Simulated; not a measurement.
Geometry (Å), basis def2-TZVPD:
```xyz
5

C      0.00870     0.24237     1.01481
C     -0.00086     0.31258    -0.29158
Cl     0.01237    -0.93836     2.16987
Cl    -0.01463    -1.09299    -1.31673
Cl    -0.00051     1.83548    -1.10840
```

Output of a run of the program:

```
WARN dft: RAYON_NUM_THREADS=4 ignored (pool sized by the plan → 4); use --threads N
Functional definition: PBE-QIDH
integrals: 0.50 GiB planned
1282 factors; integrals over basis functions are off by at most 9.5e-4 eV
mean field: 1.96 GiB planned
mean field evaluation 1: about -39608.1519 eV, gradient 1.4e1 eV
mean field evaluation 2: about -39608.4005 eV, gradient 1.4e1 eV
mean field evaluation 4: about -39609.7850 eV, gradient 3.1e0 eV
mean field evaluation 8: about -39609.8997 eV, gradient 4.2e-1 eV
mean field evaluation 16: about -39609.9208 eV, gradient 7.4e-3 eV
mean field evaluation 32: about -39609.9208 eV, gradient 2.4e-6 eV
mean field -39609.92081289 eV, -1455.6377413049 hartree, gradient 2.4e-6 eV, S^2 0.825845; 0 other end points of the search recorded, 0 dependent functions left out
17 core orbitals not correlated
reference -39609.92083655 eV, -1455.6377421746 hartree; 15, 14 occupied and 180, 181 virtual orbitals, 1282 factors
second order -25.97220477 eV of doubles, -0.00000000 eV of singles
Total energy: -39618.57823814 eV, -1455.9558958148 hartree
```

Task: Write an input that produces this run.

Result: This is not unique; one that fits is 
Input:
```yaml
crystal:
  periodic: [false, false, false]
  atoms:
    - {symbol: C, position_ang: [0.00870368, 0.24236856, 1.01481407]}
    - {symbol: C, position_ang: [-0.00086318, 0.31258279, -0.29157606]}
    - {symbol: Cl, position_ang: [0.01236969, -0.93835860, 2.16987396]}
    - {symbol: Cl, position_ang: [-0.01462855, -1.09299102, -1.31673384]}
    - {symbol: Cl, position_ang: [-0.00050837, 1.83548443, -1.10840059]}
basis:
  gaussian:
    orbitals: def2-TZVPD
hamiltonian:
  xc: {name: PBE-QIDH}
magnetization: {spin_polarized: true, initial_magnetization: 1}
correlation: {electrons: outside_noble_gas}
```
